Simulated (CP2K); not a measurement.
# C5H10 (3-methyl-1-butene): PBE/def2-SVP

What is the energy change on altering one bond length of C5H10 (3-methyl-1-butene) at PBE/def2-SVP? 

The results are computed with CP2K 2026.2.

1 further run of the same task is left out (it didn't finish).

**1. The molecule**

The species is C5H10 (15 atoms), meant as a singlet with charge 0. SMILES: `C=CC(C)C`. The coordinates come from a PBE0-D4/def2-TZVP relaxation. This is one conformer, not always the lowest.

Bond lengths: C1–C2 1.326 Å, C2–C3 1.499 Å, C3–C4 1.528 Å, C3–C5 1.518 Å, C1–H6 1.084 Å, C1–H7 1.084 Å, C2–H8 1.089 Å, C3–H9 1.100 Å, C4–H10 1.093 Å, C4–H11 1.093 Å, C4–H12 1.094 Å, C5–H13 1.092 Å, C5–H14 1.094 Å, C5–H15 1.092 Å. Some angles: C1–C2–C3 127.0°, C2–C3–C4 109.9°, C2–C3–C5 113.9°, C4–C3–C5 111.1°, C1–C2–H8 118.4°, C3–C2–H8 114.6°, C2–C1–H6 121.1°, C2–C1–H7 122.2°, C2–C3–H9 106.5°, C4–C3–H9 107.0°.

**2. A single-point energy at PBE/def2-SVP**

The input, job.inp:

```
&global
    project_name job
    run_type ENERGY
    print_level MEDIUM
&end

&force_eval
    method Quickstep
    &dft
        basis_set_file_name ./def2_svp.basis
        potential_file_name POTENTIAL
        charge 0
        multiplicity 1
        &qs
            method GAPW
            eps_default 1.0E-10
        &end
        # real-space grids
        &mgrid
            cutoff 280
            rel_cutoff 50
            ngrids 4
        &end
        &poisson
            periodic NONE
            poisson_solver MULTIPOLE
        &end
        # self-consistent field
        &scf
            scf_guess ATOMIC
            eps_scf 1.0E-07
            max_scf 80
            added_mos 5
            &diagonalization
                algorithm STANDARD
            &end
            &mixing
                method DIRECT_P_MIXING
                alpha 0.4
            &end
        &end
        &xc
            &xc_functional
                &gga_x_pbe
                &end
                &gga_c_pbe
                &end
            &end
        &end
        # extra output
        &print
            &moments
                periodic F
                reference COM
                max_moment 1
            &end
            &mo ON
                energies T
                occupation_numbers T
                ndigits 6
                &each
                    qs_scf 0
                &end
                add_last NUMERIC
            &end
            &lowdin ON
            &end
            &hirshfeld OFF
            &end
        &end
    &end
    # structure
    &subsys
        &cell
            abc [angstrom] 11.1 11.2 10.5
            periodic NONE
        &end
        &coord
            C     -1.650600     0.611500     1.131300
            C     -0.550400    -0.127700     1.102700
            C      0.571800    -0.035700     0.113600
            C      0.789600    -1.393500    -0.552500
            C      0.391400     1.059600    -0.922200
            H     -2.409300     0.455700     1.889300
            H     -1.838800     1.396700     0.407500
            H     -0.426900    -0.902500     1.858500
            H      1.480200     0.189200     0.691400
            H      0.944200    -2.181400     0.188800
            H      1.663700    -1.370700    -1.208000
            H     -0.080500    -1.667700    -1.155400
            H      0.280400     2.041400    -0.456600
            H     -0.494200     0.875200    -1.537200
            H      1.255500     1.099700    -1.589100
        &end
        &topology
            &center_coordinates
            &end
        &end
        &kind C
            basis_set def2-SVP
            potential ALL
            lebedev_grid 194
            radial_grid 100
        &end
        &kind H
            basis_set def2-SVP
            potential ALL
            lebedev_grid 194
            radial_grid 100
        &end
    &end
&end
```

Run with:

```sh
$ OMP_NUM_THREADS=1 cp2k.psmp -i job.inp -o job.out
```

The log of the run:

```text
CP2K| version string:                                       CP2K version 2026.2
 CP2K| Input file name                                                   job.inp

 GLOBAL| Basis set file name                                    ./def2_svp.basis
 GLOBAL| Potential file name                                           POTENTIAL
 GLOBAL| Coordinate file name                                      __STD_INPUT__
 GLOBAL| Method name                                                        CP2K
 GLOBAL| Project name                                                        job
 GLOBAL| Run type                                                         ENERGY
 GLOBAL| FFT library                                                       FFTW3
 GLOBAL| Diagonalization library                                       ScaLAPACK
 GLOBAL| Global print level                                               MEDIUM
 GLOBAL| Total number of message passing processes                             1
 GLOBAL| Number of threads for this process                                    1
 GLOBAL| CPU model name            Intel(R) Xeon(R) Platinum 8375C CPU @ 2.90GHz

 CELL| Volume [angstrom^3]:                                          1305.360000
 CELL| Vector a [angstrom]:      11.100     0.000     0.000   |a| =    11.100000
 CELL| Vector b [angstrom]:       0.000    11.200     0.000   |b| =    11.200000
 CELL| Vector c [angstrom]:       0.000     0.000    10.500   |c| =    10.500000
 CELL| Angle (b,c), alpha [degree]:                                    90.000000
 CELL| Angle (a,c), beta  [degree]:                                    90.000000
 CELL| Angle (a,b), gamma [degree]:                                    90.000000
 CELL| Numerically orthorhombic:                                             YES
 CELL| Periodicity                                                          NONE

 GENERATE|  Preliminary Number of Bonds generated:                             0
 GENERATE|  Achieved consistency in connectivity generation.

 PW_GRID| Information for grid number                                          1
 PW_GRID| Cutoff [a.u.]                                                     25.4
 PW_GRID| spherical cutoff:                                                   NO
 PW_GRID|   Bounds   1              0      49                Points:          50
 PW_GRID|   Bounds   2              0      49                Points:          50
 PW_GRID|   Bounds   3              0      49                Points:          50
 PW_GRID| Volume element (a.u.^3)  0.7047E-01     Volume (a.u.^3)      8809.0060
 PW_GRID| Grid span                                                    HALFSPACE

 DFT| Spin restricted Kohn-Sham (RKS) calculation                            RKS
 DFT| Multiplicity                                                             1
 DFT| Number of spin states                                                    1
 DFT| Charge                                                                   0
 DFT| Self-interaction correction (SIC)                                       NO
 DFT| Cutoffs: density                                              1.000000E-10
 DFT|          gradient                                             1.000000E-10
 DFT|          tau                                                  1.000000E-10
 DFT|          cutoff_smoothing_range                               0.000000E+00
 DFT| XC density smoothing                                                  NONE
 DFT| XC derivatives                                                          PW

 FUNCTIONAL| GGA_X_PBE:
 FUNCTIONAL| {scale=1.000, spin-unpolarized}
 FUNCTIONAL| GGA_C_PBE:
 FUNCTIONAL| {scale=1.000, spin-unpolarized}

 QS| Method:                                                                GAPW
 QS| Density plane wave grid type                        NON-SPHERICAL FULLSPACE
 QS| Number of grid levels:                                                    4
 QS| Density cutoff [a.u.]:                                                140.0
 QS| Multi grid cutoff [a.u.]: 1) grid level                               140.0
 QS|                           2) grid level                                46.7
 QS|                           3) grid level                                15.6
 QS|                           4) grid level                                 5.2
 QS| Grid level progression factor:                                          3.0
 QS| Relative density cutoff [a.u.]:                                        25.0
 QS| Interaction thresholds: eps_pgf_orb:                                1.0E-05
 QS|                         eps_filter_matrix:                          0.0E+00
 QS|                         eps_core_charge:                            1.0E-12
 QS|                         eps_rho_gspace:                             1.0E-10
 QS|                         eps_rho_rspace:                             1.0E-10
 QS|                         eps_gvg_rspace:                             1.0E-05
 QS|                         eps_ppl:                                    1.0E-02
 QS|                         eps_ppnl:                                   1.0E-07
 QS| GAPW|      One center basis from orbital basis primitives
 QS| GAPW|                   eps_fit:                                    1.0E-04
 QS| GAPW|                   eps_iso:                                    1.0E-12
 QS| GAPW|                   eps_svd:                                    1.0E-08
 QS| GAPW|                   eps_cpc:                                    1.0E-10
 QS| GAPW|   atom-r-grid: quadrature:                                     GC_LOG
 QS| GAPW|      atom-s-grid:  max l :                                          4
[... 146 lines left out ...]
  Step     Update method      Time    Convergence         Total energy    Change
[... 1 line left out ...]
  Decoupling Energy:                                               0.0000026392
[... 1 line left out ...]
  Decoupling Energy:                                               0.0000016403
[... 1 line left out ...]
  Decoupling Energy:                                               0.0000015044
[... 1 line left out ...]
  Decoupling Energy:                                               0.0000018732
[... 1 line left out ...]
  Decoupling Energy:                                               0.0000023638
[... 1 line left out ...]
  Decoupling Energy:                                               0.0000027512
[... 1 line left out ...]
  Decoupling Energy:                                               0.0000032976
     7 DIIS/Diag.  0.22E-03    2.7     0.00026458      -196.1001244060  6.05E-02
  Decoupling Energy:                                               0.0000033930
     8 DIIS/Diag.  0.35E-03    2.6     0.00020131      -196.1001245318 -1.26E-07
  Decoupling Energy:                                               0.0000032752
     9 DIIS/Diag.  0.32E-03    2.9     0.00010406      -196.1001245407 -8.91E-09
  Decoupling Energy:                                               0.0000033264
    10 DIIS/Diag.  0.19E-04    2.6     0.00002215      -196.1001246257 -8.50E-08
  Decoupling Energy:                                               0.0000033286
    11 DIIS/Diag.  0.59E-05    2.3     0.00000294      -196.1001246268 -1.12E-09
  Decoupling Energy:                                               0.0000033267
    12 DIIS/Diag.  0.21E-05    2.3     0.00000107      -196.1001246268 -4.60E-11
  Decoupling Energy:                                               0.0000033270
    13 DIIS/Diag.  0.80E-06    2.2     0.00000063      -196.1001246268 -6.39E-12
  Decoupling Energy:                                               0.0000033268
    14 DIIS/Diag.  0.12E-05    2.1     0.00000037      -196.1001246268 -2.84E-14
  Decoupling Energy:                                               0.0000033269
    15 DIIS/Diag.  0.35E-07    1.9     0.00000002      -196.1001246268 -2.56E-13

  *** SCF run converged in    15 steps ***

  Electronic density on regular grids:        -31.6572687488        8.3427312512
  Core density on regular grids:               40.0000000000        0.0000000000
  Hard and soft densities (Lebedev):          -78.4388684401      -70.0961373893
  Total Rho_soft + Rho1_hard - Rho1_soft      -39.9999997996
  Total charge density (r-space):               0.0000002004
  Total Rho_soft + Rho0_soft (g-space):         0.0000000922

  Overlap energy of the core charge distribution:               0.00001422238054
  Self energy of the core charge distribution:               -159.66847268394997
  Core Hamiltonian energy:                                    -31.36879507708447
  Hartree energy:                                              64.99237191030815
  Exchange-correlation energy:                                -13.68620813837748

  GAPW| Exc from hard and soft atomic rho1:                   -16.84491638955576
  GAPW| local Eh = 1 center integrals:                        -39.52411847056402

  Total energy:                                              -196.10012462684301

 MO| EIGENVALUES AND OCCUPATION NUMBERS
 MO|
 MO|  Index      Eigenvalue [a.u.]        Eigenvalue [eV]             Occupation
 MO|      1              -9.900785            -269.414049               2.000000
 MO|      2              -9.890901            -269.145094               2.000000
 MO|      3              -9.885614            -269.001226               2.000000
[... 21 lines of this table left out ...]
 MO|     25               0.086708               2.359458               0.000000
 MO| Sum:                                                              40.000000
 MO| E(Fermi):           -0.225209 a.u.         -6.128256 eV
 MO| Band gap:            0.211429 a.u.          5.753272 eV

 !-----------------------------------------------------------------------------!
                     Mulliken Population Analysis

 #  Atom  Element  Kind  Atomic population                           Net charge
       1     C        1          6.039641                             -0.039641
       2     C        1          6.053223                             -0.053223
       3     C        1          6.088293                             -0.088293
[... 11 lines of this table left out ...]
      15     H        2          0.985213                              0.014787
 # Total charge                             40.000000                  0.000000

 !-----------------------------------------------------------------------------!

 LOWDIN POPULATION ANALYSIS

 #  Atom  Element  Kind  Atomic population                           Net charge
       1     C        1          6.073943                             -0.073943
       2     C        1          6.023685                             -0.023685
       3     C        1          6.051520                             -0.051520
[... 11 lines of this table left out ...]
      15     H        2          0.972949                              0.027051
 # Total charge                             40.000000                 -0.000000

 ELECTRIC/MAGNETIC MOMENTS
  Reference Point [Bohr]             11.05758567     10.74995640      9.89517243
  Charges
    Electronic=    -40.00000000    Core=    40.00000000    Total=     0.00000000
  Dipoles are based on the traditional operator.
  Dipole moment [Debye]
    X=  0.4096348E+00 Y= -0.1170860E+00 Z= -0.1303758E+00  Total=      0.4455419

 ENERGY| Total FORCE_EVAL ( QS ) energy [hartree]           -196.100124626843012

 MEMORY| Estimated peak process memory [MiB]                                 786

 -------------------------------------------------------------------------------
 ----                             MULTIGRID INFO                            ----
 -------------------------------------------------------------------------------
 count for grid        1:           2060          cutoff [a.u.]          140.00
 count for grid        2:           1248          cutoff [a.u.]           46.67
 count for grid        3:            631          cutoff [a.u.]           15.56
 count for grid        4:             12          cutoff [a.u.]            5.19
 total gridlevel count  :           3951

 -------------------------------------------------------------------------------
 -                                                                             -
 -                                T I M I N G                                  -
 -                                                                             -
 -------------------------------------------------------------------------------
 SUBROUTINE                       CALLS  ASD         SELF TIME        TOTAL TIME
                                MAXIMUM       AVERAGE  MAXIMUM  AVERAGE  MAXIMUM
 CP2K                                 1  1.0    0.043    0.043   34.599   34.599
 qs_energies                          1  2.0    0.000    0.000   34.139   34.139
 scf_env_do_scf                       1  3.0    0.000    0.000   33.816   33.816
 scf_env_do_scf_inner_loop           15  4.0    0.002    0.002   33.816   33.816
 qs_ks_update_qs_env                 15  5.0    0.000    0.000   29.693   29.693
 rebuild_ks_matrix                   15  6.0    0.000    0.000   29.691   29.691
 qs_ks_build_kohn_sham_matrix        15  7.0    0.004    0.004   29.691   29.691
 qs_vxc_create                       15  8.0    0.001    0.001   14.113   14.113
 xc_vxc_pw_create                    15  9.0    0.260    0.260   14.113   14.113
 fft_wrap_pw1pw2                    275 10.3    0.008    0.008   12.242   12.242
 fft_wrap_pw1pw2_140                182 11.7    0.345    0.345   11.813   11.813
 calculate_vxc_atom                  15  8.0    1.148    1.148    8.801    8.801
 xc_rho_set_and_dset_create          15 10.0    0.190    0.190    8.731    8.731
 xc_functional_eval                 930 10.0    0.010    0.010    7.362    7.362
 libxc_lda_eval                     930 11.0    7.340    7.340    7.352    7.352
 -------------------------------------------------------------------------------

 -------------------------------------------------------------------------------
```

Run time: 36 s. Hardware: 1 thread of Intel Xeon Platinum 8375C at 2.90GHz (Ice Lake), shared host; peak memory 0.77 GiB.

(Part 1 of 2 ends here.)
